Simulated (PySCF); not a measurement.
Molfile (atoms numbered from 1):
```
C4H5OP
     RDKit          3D

 11 11  0  0  0  0  0  0  0  0999 V2000
   -1.6561   -0.1129    0.0464 C   0  0  0  0  0  0  0  0  0  0  0  0
   -0.1741    0.0377    0.0096 C   0  0  0  0  0  0  0  0  0  0  0  0
    0.5715    1.1674    0.1361 C   0  0  0  0  0  0  0  0  0  0  0  0
    2.2985    0.8142    0.0208 P   0  0  0  0  0  0  0  0  0  0  0  0
    1.8577   -0.8211   -0.1875 C   0  0  0  0  0  0  0  0  0  0  0  0
    0.5437   -1.0798   -0.1718 O   0  0  0  0  0  0  0  0  0  0  0  0
   -2.1239    0.8546    0.1974 H   0  0  0  0  0  0  0  0  0  0  0  0
   -2.0135   -0.5427   -0.8885 H   0  0  0  0  0  0  0  0  0  0  0  0
   -1.9457   -0.7819    0.8557 H   0  0  0  0  0  0  0  0  0  0  0  0
    0.1560    2.1460    0.2867 H   0  0  0  0  0  0  0  0  0  0  0  0
    2.4913   -1.6788   -0.3308 H   0  0  0  0  0  0  0  0  0  0  0  0
  1  2  1  0
  2  3  2  0
  3  4  1  0
  4  5  2  0
  5  6  1  0
  6  2  1  0
  1  7  1  0
  1  8  1  0
  1  9  1  0
  3 10  1  0
  5 11  1  0
M  END
```

Geometry: GFN2-xTB; GIAO absolute shieldings from PySCF 2.14, gas phase, non-relativistic, averaged over equivalent atoms.

At PBE0/pcSseg-0 (68 basis functions, about 21 core-seconds):
```
   atoms  σ (ppm)
      C5     -3.8
      C2     25.3
      C3     61.3
      C1    174.7
      P4    189.9
      O6    -34.9
     H11    24.42
     H10    26.40
H7/H8/H9    30.48
```

Question: What do these become at PBE0/pcSseg-1?

Answer: 
| atoms | σ at PBE0/pcSseg-1 | change |
| --- | --- | --- |
| C5 | -1.2 | +2.6 |
| C2 | 21.2 | -4.1 |
| C3 | 59.9 | -1.4 |
| C1 | 168.3 | -6.4 |
| P4 | 183.6 | -6.3 |
| O6 | -25.0 | +9.9 |
| H11 | 22.85 | -1.57 |
| H10 | 24.84 | -1.56 |
| H7/H8/H9 | 29.12 | -1.36 |

The largest change is at O6 (aromatic ring oxygen). Cost: 134 basis functions, 24 s wall time on 1 thread of an Arm Neoverse N1, shared host. The order of the carbon signals is the same at both levels.
